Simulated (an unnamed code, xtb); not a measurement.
Two structures of CH5Si2−

Structure X is a singlet given by its coordinates and structure Y is `C1[SiH-][SiH2]1`, a singlet. Both are isolated ions in the gas phase, relaxed with PBE0-D3(BJ)/def2-SVPD.

X (Å):

```xyz
8

C    -0.0125    0.2169   -1.1350
Si    0.5476   -1.5256   -0.5046
Si    1.2846    0.9163    0.1204
H     0.2110    0.3942   -2.1955
H    -1.0482    0.4959   -0.8992
H    -0.4221   -1.5910    0.7009
H     1.6424   -0.7126    0.5451
H     2.5024    0.8424   -0.8332
```

Close contacts (Å): C1–Si2 1.94, C1–Si3 1.94, Si2–Si3 2.63, C1–H4 1.10, C1–H5 1.10, Si2–H6 1.55, Si2–H7 1.72, Si3–H7 1.72, Si3–H8 1.55.

Y (Å):

```xyz
8

C     0.3895   -0.6581   -1.2624
Si   -0.8063    0.8817   -0.8063
Si    1.3420    0.4229   -0.0331
H    -1.3722    0.2064    0.4653
H     0.1123   -1.6728   -0.9460
H     0.7541   -0.6549   -2.2989
H     1.7196   -0.3196    1.2253
H     2.6392    0.9676   -0.5865
```

Question: Estimate which is lower in electronic energy at CCSD(T)/def2-SVPD + ΔMP2/def2-TZVPPD, and by roughly how much.

Answer: Not settled: CCSD(T)/def2-SVPD + ΔMP2/def2-TZVPPD gives E(Y) − E(X) = −1.16 kcal/mol, but this leans on the basis-set step: CCSD(T) alone gives −0.51 kcal/mol.

Level by level:

```tsv
level	geometry	E(Y) − E(X) (kcal/mol)	departure from the last row (kcal/mol)	job, with rough time for the two
PBE0-D3(BJ)/def2-SVPD	PBE0-D3(BJ)/def2-SVPD	−1.79	−0.62	optimisation, 30 s
HF/def2-SVPD	PBE0-D3(BJ)/def2-SVPD	−2.52	−1.36	part of the CCSD(T) run
MP2/def2-SVPD	PBE0-D3(BJ)/def2-SVPD	−1.88	−0.71	part of the CCSD(T) run
CCSD(T)/def2-SVPD	PBE0-D3(BJ)/def2-SVPD	−0.51	+0.65	single point
CCSD(T)/def2-SVPD + ΔMP2/def2-TZVPPD	PBE0-D3(BJ)/def2-SVPD	−1.16		single point, 14 s
```

The largest departure from CCSD(T)/def2-SVPD + ΔMP2/def2-TZVPPD is that of HF/def2-SVPD, 1.36 kcal/mol. Levels run at GFN2-xTB geometries aren't shown. The last row adds to CCSD(T) the change of the MP2 difference between the two basis sets, here −0.65 kcal/mol.

With harmonic frequencies from PBE0-D3(BJ)/def2-SVPD (ideal gas, rigid rotor, one conformer each, 1000 K, 1 atm): on the last row, ΔE + ΔZPE = −1.25, ΔH = −0.79, ΔG = −3.50 kcal/mol.

The correlated steps freeze 11 core orbitals. Programs: unnamed code; the last row on 2 threads of Arm Neoverse V2 on a shared host.
